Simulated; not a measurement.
The volume per atom in a series of structures.

Cell A: LaPO4 (I4₁/amd), 12 atoms in the cell; this is a cell whose start was taken from, or built on, an entry of a structure database, and that this text hasn't matched to a measured one, k-point mesh 8×8×8 on the run's own vectors.
```xyz
12
Lattice="-3.6514 3.6514 3.1701 3.6514 -3.6514 3.1701 3.6514 3.6514 -3.1701" Properties=species:S:1:pos:R:3 pbc="T T T"
La     0.0000     0.0000     0.0000
La     0.0000     3.6514     1.5850
P      3.6514     0.0000     1.5850
P      0.0000     0.0000     3.1701
O      2.4209     0.0000     0.6257
O      0.0000     1.2305     2.2108
O      4.8820     0.0000     0.6257
O      3.6514     2.4209    -0.9593
O      1.2305     0.0000     4.1294
O      3.6514     1.2305     2.5443
O      2.4209     3.6514     0.9593
O      3.6514    -1.2305     2.5443
```

Cell B: LaPO4 (P2₁/c), 24 atoms in the cell, k-point mesh 5×5×5 on the run's own vectors.
```xyz
24
Lattice="-6.5433 0.0000 -0.0340 1.6179 0.0000 6.7628 0.0000 7.1600 0.0000" Properties=species:S:1:pos:R:3 pbc="T T T"
La    -4.7429     1.1373     4.8022
La    -2.6452     4.7173     5.2910
La    -0.1825     6.0227     1.9266
La    -2.2802     2.4427     1.4378
O     -0.4259     0.7404     3.5726
O     -2.0369     4.3204    -0.2083
O     -4.4996     6.4196     3.1561
O     -2.8886     2.8396     6.9370
P     -1.4232     1.1585     4.6918
P      0.5784     4.7385     5.4354
P     -3.5022     6.0015     2.0370
P     -5.5039     2.4215     1.2934
O     -0.5015     1.5235     5.8807
O     -0.3433     5.1035     4.2464
O     -4.4239     5.6365     0.8480
O     -4.5822     2.0565     2.4824
O     -2.2886     2.3551     4.1679
O     -5.0996     5.9351     5.9252
O     -2.6369     4.8050     2.5609
O      0.1741     1.2249     0.8035
O     -2.4443     0.0462     5.0562
O     -4.9438     3.6262     5.0370
O     -2.4811     7.1138     1.6726
O      0.0184     3.5338     1.6918
```

Cell C: GdPO4 (I4₁/amd), 12 atoms in the cell; this is a cell whose start was taken from, or built on, an entry of a structure database, and that this text hasn't matched to a measured one; spin state with PBE: parallel moments, net moment 14.0 μB a cell, k-point mesh 8×8×8 on the run's own vectors.
```
GdO4P
1.0
   -3.53093     3.53093     3.06583
    3.53093    -3.53093     3.06583
    3.53093     3.53093    -3.06583
Gd P O
2 2 8
Direct
  0.75000   0.25000   0.50000
  0.00000   0.00000   0.00000
  0.50000   0.50000   0.00000
  0.25000   0.75000   0.50000
  0.16931   0.34201   0.82730
  0.09201   0.41931   0.32730
  0.51470   0.34201   0.17270
  0.09201   0.76470   0.67270
  0.23530   0.90799   0.32730
  0.65799   0.83069   0.17270
  0.58069   0.90799   0.67270
  0.65799   0.48530   0.82730
```

Computed with an electronic-structure code (plane waves, PAW), the program's default PAW set. Each column's cells are at rest at that level. No structure search was made; lower ones may exist. Larger cells are relaxed from a start prepared with the learned potential CHGNet, on a coarser mesh till forces fall under 0.03 eV/Å, which some starts already meet. The meshes named are those of the closing points.

Values (Å³):

```json
[
 {"system": "A", "PBE": "14.09"},
 {"system": "B", "PBE": "13.19"},
 {"system": "C", "PBE": "12.74"}
]
```

With PBE the value is lowest for C and highest for A.

The program is an electronic-structure code.
